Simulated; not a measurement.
A run for the program: R-PBE/def2-TZVPPD on H2O (SMILES O) with ghost functions. Files ending in .json are basis or fitting sets from the Basis Set Exchange.

Input:
```yaml
crystal:
  periodic: [false, false, false]
  atoms:
    - {symbol: O, position_ang: [0.00035071, 0.48345160, -0.13920918]}
    - {symbol: H, position_ang: [0.20934145, -0.13535940, 0.57280373]}
    - {symbol: H, position_ang: [-0.43860270, -0.04081437, -0.81579487]}
basis:
  gaussian:
    orbitals: def2-TZVPPD.json
    ghost_atoms:
      - {symbol: C, position_ang: [-0.22192692, 0.59235488, 3.13726726]}
      - {symbol: F, position_ang: [0.23630447, -0.58220240, 2.52229317]}
      - {symbol: H, position_ang: [-0.52768085, 1.28668896, 2.35637456]}
      - {symbol: H, position_ang: [-1.06378971, 0.33262320, 3.77808689]}
      - {symbol: H, position_ang: [0.59466944, 1.00731806, 3.72679793]}
hamiltonian:
  xc: {name: PBE}
scf: {lower_state_search: off}
```

The head of its log:

```
WARN dft: RAYON_NUM_THREADS=1 ignored (pool sized by the plan → 1); use --threads N
Functional definition: PBE
these checks for a lower state are left out or cut short: stability, starts, cluster_reference, orbital_swaps, neighbouring_geometries, increment
integrals: 0.07 GiB planned
806 factors; their error is unknown
mean field: 0.69 GiB planned
mean field evaluation 1: about -2072.8602 eV, gradient 6.0e1 eV
mean field evaluation 2: about -2042.6223 eV, gradient 1.3e2 eV
```

Predict the final total energy.

-76.3836 hartree.
